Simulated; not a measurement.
## Smallest direct gap on the k points sampled of Sb2S3 (Pnma, No. 62) at several levels of theory

No measured value is used here.

```json
[
 {"level (code)": "LDA", "value (eV)": "1.09", "cell (Å³/atom)": "22.71"},
 {"level (code)": "PBE", "value (eV)": "1.37", "cell (Å³/atom)": "26.54"},
 {"level (code)": "B3LYP (VWN-RPA form)", "value (eV)": "2.35", "cell (Å³/atom)": "24.25"},
 {"level (code)": "dielectric-dependent PBE hybrid", "value (eV)": "1.73", "cell (Å³/atom)": "24.25"},
 {"level (code)": "HSE06", "value (eV)": "2.08", "cell (Å³/atom)": "26.33"},
 {"level (code)": "PBE0", "value (eV)": "2.49", "cell (Å³/atom)": "24.25"},
 {"level (code)": "Hartree–Fock", "value (eV)": "6.72", "cell (Å³/atom)": "24.25"}
]
```

At these levels the smallest gap is indirect and lower: B3LYP (VWN-RPA form) 2.28, dielectric-dependent PBE hybrid 1.64, HSE06 1.95, PBE0 2.42 eV. Computed values are for a static lattice. Levels without +SOC have no spin–orbit coupling; where heavier elements are present it shifts gaps, mostly down, and can invert bands.  The dielectric-dependent PBE hybrid took an exact-exchange fraction of 0.079 (1/ε∞ as computed). LDA, PBE, HSE06: the relaxation could not lower the start's symmetry, so the cell can be a saddle point above a distorted one. Values are at a fixed cell, not relaxed at this level and not confirmed as the measured one; LDA at the level's own relaxed cell; PBE at the level's own relaxed cell; HSE06 at the level's own equilibrium cell. Cutoffs and k meshes differ between the levels. The program's density-functional and Hartree–Fock values are scalar-relativistic unless marked +SOC, with PAW data made under PBE.

The program is a code for electronic structure.
